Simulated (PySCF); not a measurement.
Zinc-blende InAs: correlation energy from several methods in one and the same small orbital space (PySCF; 2 atoms at the zone centre, 8 electrons in 20 orbitals, empty ones MP2 natural orbitals of a TZ basis, lattice constant set to 6.058 Å). It tests the methods against each other and lies far from the crystal's limit.

Full CI gives -2.2662 eV per atom.

**Question.** What share of it do MP2, CCSD, CCSD(T), CCSDT, CCSDT(Q) recover?

**Answer.** MP2 68.0 %; CCSD 95.8 %; CCSD(T) 98.3 %; CCSDT 99.1 %; CCSDT(Q) 99.7 %.

| method | E_corr (eV per atom) | share of full CI (%) | error (meV) |
|---|---|---|---|
| MP2 | -1.5414 | 68.0 | 725 |
| CCSD | -2.1700 | 95.8 | 96 |
| CCSD(T) | -2.2278 | 98.3 | 38 |
| CCSDT | -2.2451 | 99.1 | 21 |
| CCSDT(Q) | -2.2585 | 99.7 | 8 |
| full CI | -2.2662 | 100.0 | 0 |

The Hartree–Fock determinant has a weight of 0.77 in the full CI state.

MP2, (T) and (Q) use filled levels shifted down by the Madelung term, which in so small a cell is a large part of the gap, so these rows hang on it.
